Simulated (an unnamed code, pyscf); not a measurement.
F–C:–F [singlet] + HF → HF + F–C:–F [singlet], a four-centre exchange on the singlet surface: C–F, F–H broken, F–H, C–F formed. Single points on ωB97X-D3(BJ)/def2-SVP structures (PySCF, gas phase). Wave-function energies: unnamed code, frozen core, RHF or UHF references. In kcal/mol, from the separated reactants.

Cost: rough CPU time of the saddle's run relative to CCSD(T)/cc-pV(D+d)Z, from one job on a shared machine, with the HF step and its search for lower states.

```
level                   barrier  reaction energy  cost
----------------------  -------  ---------------  ----
ωB97X-D3(BJ)/def2-TZVP    36.15             0.00     –
B3LYP-D3(BJ)/def2-TZVP    33.56             0.00     –
CCSD(T)/cc-pV(D+d)Z       34.80             0.00     1
CCSDT(Q)/cc-pV(D+d)Z        ___             0.00   200
CCSD(T)/cc-pV(T+d)Z       37.75             0.00    13
CCSD(T)/cc-pV(Q+d)Z         ___             0.00     –
```

Q: Some entries are withheld; supply them.

A: 
- CCSDT(Q)/cc-pV(D+d)Z, barrier: 34.44
- CCSD(T)/cc-pV(Q+d)Z, barrier: 38.35

In cc-pV(D+d)Z, going from CCSD(T) to CCSDT(Q) shifts the barrier by -0.36 and the reaction energy by 0.00 kcal/mol. With HF in the quadruple-zeta basis and the correlation energy extrapolated as X⁻³ from X = 3, 4, CCSD(T) gives 38.22 and 0.00; adding the double-zeta shift gives ΔE‡ = 37.87 and ΔE = 0.00 kcal/mol, without core correlation, relativity or geometry relaxation at these levels. One saddle was located; it need not be the lowest between these sides.
